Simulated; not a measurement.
The input, for the program:

```yaml
crystal:
  periodic: [false, false, false]
  atoms:
    - {symbol: Si, position_ang: [0.000000, 0.000000, 2.139869]}
    - {symbol: Al, position_ang: [0.000000, 0.000000, -0.213935]}
    - {symbol: H, position_ang: [0.000000, 0.000000, -1.925935]}
basis:
  gaussian: {orbitals: aug-cc-pVDZ}
magnetization: {spin_polarized: true, initial_magnetization: 0}
hamiltonian: {xc: {name: r2SCAN}, pseudopotentials: {relativity: none}}
correlation: {method: bccd_t, electrons: outside_noble_gas}
scf: {lower_state_search: off}
output: {forces: true}
```

```sh
$ dft run in.yaml --threads 1 --pin off --events-out ev --progress --plain --max-ram 2393MiB
```

The program prints:

```
these checks for a lower state are left out or cut short: starts, cluster_reference, orbital_swaps, neighbouring_geometries, increment
636 factors; integrals over basis functions are off by at most 5.9e-4 eV
mean field evaluation 1: about -14484.4466 eV, gradient 8.9e0 eV
mean field evaluation 2: about -14484.4453 eV, gradient 8.9e0 eV
mean field evaluation 4: about -14484.7923 eV, gradient 6.0e0 eV
mean field evaluation 8: about -14485.2950 eV, gradient 9.6e-1 eV
mean field evaluation 16: about -14486.2102 eV, gradient 2.6e-2 eV
mean field -14486.21019147 eV, -532.3584054307 hartree, gradient 3.1e-6 eV, S^2 1.017340; 0 other end points of the search recorded, 0 dependent functions left out
10 core orbitals not correlated: weight in the atoms' cores, before any rotation towards them, 1.000 or more for the frozen orbitals, at most 0.000 for the correlated occupied ones
reference -14458.19651552 eV, -531.3289218277 hartree; 4, 4 occupied and 49, 49 virtual orbitals, 636 factors
second order -3.51355357 eV of doubles, -0.15684733 eV of singles
cycle   1  -4.16757883 eV  change   -5.0e-1 eV  update   7.9e-2
cycle   2  -4.35572898 eV  change   -1.9e-1 eV  update   3.1e-2
cycle   3  -4.41729011 eV  change   -6.2e-2 eV  update   1.8e-2
cycle   4  -4.42325090 eV  change   -6.0e-3 eV  update   1.0e-2
cycle   5  -4.42937665 eV  change   -6.1e-3 eV  update   7.9e-3
cycle   6  -4.43533872 eV  change   -6.0e-3 eV  update   5.3e-3
cycle   7  -4.43805014 eV  change   -2.7e-3 eV  update   2.0e-3
cycle   8  -4.43881086 eV  change   -7.6e-4 eV  update   7.2e-4
cycle   9  -4.43878295 eV  change    2.8e-5 eV  update   3.3e-4
cycle  10  -4.43874279 eV  change    4.0e-5 eV  update   1.4e-4
cycle  11  -4.43876801 eV  change   -2.5e-5 eV  update   5.9e-5
cycle  12  -4.43876824 eV  change   -2.2e-7 eV  update   2.6e-5
cycle  13  -4.43877528 eV  change   -7.0e-6 eV  update   1.3e-5
cycle  14  -4.43877032 eV  change    5.0e-6 eV  update   5.8e-6
cycle  15  -4.43876933 eV  change    9.9e-7 eV  update   2.7e-6
cycle  16  -4.43876967 eV  change   -3.4e-7 eV  update   1.2e-6
perturbative correction -0.23691460 eV, -0.0087064510 hartree
the calculation of the forces begins
Total energy: -14462.87219979 eV, -531.5007500554 hartree
Atom 0 at     0.000000     0.000000     2.139869 Å, force     0.000000     0.000000     0.365736 eV/Å
Atom 1 at     0.000000     0.000000    -0.213935 Å, force    -0.000000    -0.000000    -1.398064 eV/Å
Atom 2 at     0.000000     0.000000    -1.925935 Å, force    -0.000000     0.000000     1.032328 eV/Å
Dipole moment:    -0.000000     0.000000    -0.291532 e Å
Checks for a lower state left out: starts, cluster_reference, orbital_swaps, neighbouring_geometries, increment
```

Forces (eV/Å):
```
Si   0.000  0.000  0.366
Al   0.000  0.000 -1.398
H    0.000  0.000  1.032
```

Ran on 1 thread of Arm Neoverse V2, shared host: 13 s wall, 0.36 GiB peak host memory.
